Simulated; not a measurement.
Input file for the program: R-CCSD(T)/aug-cc-pVTZ on CHN (SMILES C#N) with ghost functions, monomers drawn apart or pushed together.

Input:
```yaml
crystal:
  periodic: [false, false, false]
  atoms:
    - {symbol: C, position_ang: [-0.28977330, 0.08025944, 3.87140812]}
    - {symbol: N, position_ang: [-0.14962205, 0.06264003, 2.73579806]}
    - {symbol: H, position_ang: [-0.42149820, 0.09679229, 4.93027144]}
basis:
  gaussian:
    orbitals: aug-cc-pVTZ
    ghost_atoms:
      - {symbol: O, position_ang: [-0.14302315, 0.06523241, -0.65726024]}
      - {symbol: H, position_ang: [0.79134065, -0.06066031, -0.84779530]}
      - {symbol: H, position_ang: [-0.20066002, 0.07223200, 0.30790929]}
magnetization: {spin_polarized: false}
correlation: {method: ccsd_t, electrons: outside_noble_gas}
scf: {lower_state_search: off}
```

The head of its log:

```
WARN dft: RAYON_NUM_THREADS=1 ignored (pool sized by the plan → 1); use --threads N
Functional definition: HF
these checks for a lower state are left out or cut short: stability, starts, cluster_reference, orbital_swaps, neighbouring_geometries, increment
integrals: 0.90 GiB planned
1213 factors; integrals over basis functions are off by at most 1.2e-3 eV
mean field: 0.44 GiB planned
mean field evaluation 1: about -2526.2506 eV, gradient 2.9e1 eV
mean field evaluation 2: about -2526.2547 eV, gradient 2.9e1 eV
mean field evaluation 4: about -2528.1853 eV, gradient 2.9e0 eV
mean field evaluation 8: about -2528.2179 eV, gradient 1.4e-4 eV
mean field -2528.21786692 eV, -92.9102929216 hartree, gradient 1.1e-6 eV, S^2 0.000000; 0 other end points of the search recorded, 0 dependent functions left out
2 core orbitals not correlated
reference -2528.21786692 eV, -92.9102929216 hartree; 5, 5 occupied and 200, 200 virtual orbitals, 1213 factors
```

Question: Give the final energy of this run.

Answer: -93.2809 hartree (reference determinant -92.9103, T1 diagnostic 0.014).
